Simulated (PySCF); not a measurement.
**C₄H₁₁N: calculation and literature**

Geometry:
```csv
atom,x (Å),y (Å),z (Å)
C1,-2.309,0.222,-0.702
C2,-1.188,-0.531,-0.008
C3,0.122,0.231,-0.028
N4,1.180,-0.503,0.629
C5,2.452,0.181,0.595
H6,-3.248,-0.333,-0.661
H7,-2.480,1.195,-0.232
H8,-2.075,0.403,-1.754
H9,-1.045,-1.505,-0.490
H10,-1.455,-0.740,1.033
H11,-0.005,1.184,0.500
H12,0.376,0.495,-1.073
H13,1.270,-1.417,0.203
H14,2.775,0.477,-0.418
H15,3.226,-0.452,1.031
H16,2.392,1.093,1.196
```

Measured values that the calculation should reproduce: δ ¹³C C3 54.0; C2 23.2; C1 12.5 ppm (measured; solution, not stated per compound (mostly CDCl3 or CCl4); Pretsch, Buehlmann, Badertscher, Structure Determination of Organic Compounds, 4th ed. (2009)).

[PySCF: shieldings: GIAO B97-2/pcSseg-2; coordinates at the PBE0-D3(BJ)/def2-TZVP level; one averaged value for each set of equivalent atoms; single conformer; gas phase; relativity neglected]

Question: What does the calculation give, and how does it compare?

Answer: 
Reference values: measured (solution, not stated per compound (mostly CDCl3 or CCl4); Pretsch, Buehlmann, Badertscher, Structure Determination of Organic Compounds, 4th ed. (2009)).
```csv
atoms,quantity,reference,computed,"computed, scaled"
C3,δ ¹³C,54.0,60.8,56.6
C2,δ ¹³C,23.2,29.5,26.4
C1,δ ¹³C,12.5,14.8,12.2
```

Computed shifts are σ(ref) − σ with the named reference compound (TMS for H and C) calculated as an isolated molecule at the same level. The measured values may be among those fitted. Shieldings were converted by linear fits to measured shifts (mostly CDCl3, TMS scale, for H and C): ¹³C (scatter 2.0 ppm rms, 2.1 ppm with the 1 outlier that the fit left out). Occasional misses reach two or three times the rms, and more in compound classes unlike the fitted ones.

Question: How far are the unscaled ¹³C shifts from the references?

Answer: Mean signed difference +5.13 ppm, mean absolute 5.13 ppm over 3 comparisons; the largest is +6.8 ppm at C3 (sp3 CH2 bonded to N).

The B97-2/pcSseg-2 NMR shielding run behind this (16 atoms in its input) took 47 s on one thread of Arm Neoverse V1, with a peak memory of 1.4 GiB. The host was shared with other jobs.
